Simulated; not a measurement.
Relaxed structures of C3H3O (charge -1), singlet (PBE0-D4/def2-TZVPD; forces vanish, vibrations not checked; lower isomers may exist, and structures with a doubtful reference or unclear bonds are left out; Å). Computed with an electronic-structure code (basis: def2-TZVPPD); correlated methods freeze the cores.

(1) Rank them by CCSD(T) energy, lowest first, and give each one's height above the lowest. Links in brackets join atoms within 1.22 times the sum of their covalent radii (1.1 for two metals). (An estimate is asked for; the value comes from the calculation.)
A.
C₃H₃O ([CH][CH][CH][O]), total charge -1
```
7
angstrom
C -0.8110 1.1329 0.0936
C 0.2695 0.4219 -0.3452
C 0.6464 -0.9347 0.0083
O 0.0942 -1.7272 0.7583
H 0.9860 0.8638 -1.0538
H -1.3690 0.4713 0.7905
H 1.5925 -1.2762 -0.5012
```
B.
C₃H₃O ([CH2][CH][C][O]), total charge -1
```
7
angstrom
C -0.6850 1.0700 -0.0711
C -0.5348 -0.2042 0.3752
C 0.5763 -1.1097 0.0677
O 0.7537 -1.6966 -0.9938
H -0.0830 1.4397 -0.8973
H -1.2977 1.8021 0.4495
H -1.1092 -0.5250 1.2477
```
C.
C₃H₃O ([CH2][C][CH][O]), total charge -1
```
7
angstrom
C -0.6764 1.0982 -0.0514
C 0.0150 0.0375 -0.4218
C 0.6551 -1.1009 -0.0078
O 0.2640 -2.2950 0.0349
H -0.9926 1.8745 -0.7561
H -1.0024 1.2781 0.9847
H 1.7373 -0.8924 0.2174
```

No T1 diagnostic of these runs exceeds 0.023. The restricted Hartree–Fock reference is unstable towards an unrestricted one at one or more of these structures.

## Answers

(1) By the calculation: C (0.000 eV), A (0.532 eV), B (0.624 eV). Heights count from the lowest.

For scale, one of the runs: CCSD(T)/def2-TZVPPD, 202 basis functions, launched by `dft run in.yaml --threads 2 --pin off --events-out ev --progress --plain --max-ram 4352MiB`. Hardware: 2 CPU threads of an Arm Neoverse V1, shared host. Wall time 91 s; peak host memory 2.7 GiB.
